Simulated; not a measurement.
# Cubic perovskite KNbO3 (cubic high-temperature phase)

Method: PBEsol (plane waves, PAW).

Numerical settings: plane-wave cutoff 520 eV, 8×8×8 k mesh, Fermi–Dirac smearing 0.01 eV, no spin polarisation, scalar-relativistic PAW data made under PBE.

Cell: relaxed at this level.

For cubic perovskite KNbO3 (cubic high-temperature phase), the volume per atom comes out as 12.67 Å³/atom and the bulk modulus B0 is 190 GPa. The equilibrium lattice constant a comes out as 3.986 Å, the band gap is 1.53 eV and the smallest direct gap on the k points sampled is 2.18 eV. The pressure derivative B′ of the bulk modulus comes out as 4.5.

Note: the relaxation could not lower the start's symmetry, so the cell can be a saddle point above a distorted one.

Spin–orbit coupling is not included.

The result took around 50 core-seconds (rough).

The program is a code for electronic structure.
